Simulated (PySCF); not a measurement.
acetone (C3H6O), SMILES O=C(C)C.

Coordinates come from a PBE0-D3(BJ)/def2-SVP optimisation.

All values below come from PBE0-D3(BJ)/def2-SVP (PySCF).

No scaling factor is applied to the harmonic values.

A small imaginary wavenumber (i) marks a very flat motion, where grid noise or a shallow saddle decides the sign.

```tsv
mode	ν (cm⁻¹)	IR (km/mol)	Raman (Å⁴/amu)	depolarisation	moving atoms (share of kinetic energy)
1	12i	0.0	0.0	–	H 99 %
2	136	0.3	0.0	–	H 88 %, O 8 %
3	383	1.2	0.4	0.49	C 45 %, H 43 %, O 12 %
4	490	0.1	0.9	0.75	H 49 %, C 44 %
5	542	15.2	2.0	0.75	O 43 %, C 33 %, H 25 %
6	813	1.1	11.2	0.15	C 62 %, H 25 %, O 12 %
7	859	0.0	1.3	0.75	H 82 %, C 18 %
8	883	3.4	2.6	0.75	H 63 %, C 36 %
9	1069	0.1	2.5	0.38	H 60 %, C 29 %, O 11 %
10	1105	5.8	0.0	–	C 54 %, H 44 %
11	1238	46.1	2.4	0.75	C 54 %, H 45 %
12	1356	21.4	3.1	0.75	H 78 %, C 22 %
13	1381	108.5	3.2	0.75	C 50 %, H 50 %
14	1424	0.8	1.2	0.75	H 97 %
15	1435	0.0	27.2	0.75	H 96 %
16	1436	24.0	26.5	0.70	H 95 %
17	1458	24.8	0.5	0.75	H 96 %
18	1874	183.9	7.9	0.57	C 63 %, O 35 %
19	3056	0.6	0.1	0.75	H 97 %
20	3061	2.7	242.9	0.01	H 97 %
21	3144	0.0	10.4	0.75	H 91 %, C 9 %
22	3149	7.7	111.5	0.75	H 91 %, C 9 %
23	3198	4.4	60.8	0.75	H 90 %, C 10 %
24	3199	2.1	72.1	0.66	H 90 %, C 10 %
```
